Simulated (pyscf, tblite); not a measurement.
Routes from H₃C–CH₂–OH₂⁺

Candidate steps break at most two bonds and form at most two. Each was searched with GFN2-xTB (tblite) first. Structures and frequencies: ωB97X-D3(BJ)/def2-SVP in PySCF. Correlated levels are frozen-core, on RHF or UHF. ΔMP2 is the change of the MP2 total energy from the triple- to the quadruple-zeta basis. Energies: CCSD(T)/def2-TZVPP + ΔMP2(QZVPP), kJ/mol, from the reactant's lowest minimum found, singlet surface.

| products | type | ΔE‡ | ΔE | ΔG‡ 298 K | ΔG‡ 900 K | ν‡ (cm⁻¹) |
|---|---|---|---|---|---|---|
| H₃O⁺ + H₂C=CH₂ | elimination | 106.3 | +144.6 | – | – | 437i |
| CH₄ + H₂C=OH⁺ | elimination | 224.9 | +127.5 | 206.2 | 203.6 | 183i |

A dash marks a saddle whose energy lies under that of its separated products. Their escape can then limit the rate, though at high temperature its gain in entropy can leave the saddle as the bottleneck. Row 1: On the reactant side the descent ends in the reactant at a rotated geometry, not shown to be a minimum, 18.6 kJ/mol over the lowest minimum found and 87.3 kJ/mol under the saddle at ωB97X-D3(BJ). On the product side the descent ends in a bound adduct, 93.3 kJ/mol under the separated species and 33.6 kJ/mol under the saddle at ωB97X-D3(BJ)/def2-TZVP. Row 2: On the product side the descent ends in a complex, 21.2 kJ/mol under the separated species and 110.1 kJ/mol under the saddle at ωB97X-D3(BJ)/def2-TZVP. 

Candidates for which no direct saddle was found, with how the search ended (this doesn't prove that none exists):
- H₂C⁺–CH₃ + H₂O: no maximum along the driven path

Other plain bond fissions and candidates not yet searched are not listed, and one of them may be faster. Each barrier is that of the saddle found; lower ones may exist. The CCSD(T) − MP2 part came from the unnamed code, without density fitting, on the same reference.
